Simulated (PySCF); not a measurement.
Isomers of C3H6O. Gas-phase values, no solvent. One relaxed conformer stands for each flexible species; it need not be the lowest. Strings in code marks are SMILES.

Level of theory: PySCF with B3LYP-D3(BJ)/def2-TZVP. All candidates: neutral, multiplicity 1. B3LYP has the VWN-RPA correlation part, as in Gaussian. 

The HOMO comes out as -7.17 eV and the HOMO–LUMO gap comes out as 6.16 eV.

Question: Identify which member has these values.
A) `C=C(C)O` (C–C–O–H torsion 0°)
B) `C=COC` (C–C–O–C torsion 0°)
C) `CCC=O` (C–C–C–O torsion 124°)
D) `C/C=C\O` (C–C–O–H torsion 180°)

Answer: C, `CCC=O` (C–C–C–O torsion 124°). The others give `C=COC` (C–C–O–C torsion 0°): -6.50 eV, 7.12 eV; `C=C(C)O` (C–C–O–H torsion 0°): -6.40 eV, 7.03 eV; `C/C=C\O` (C–C–O–H torsion 180°): -6.13 eV, 6.63 eV
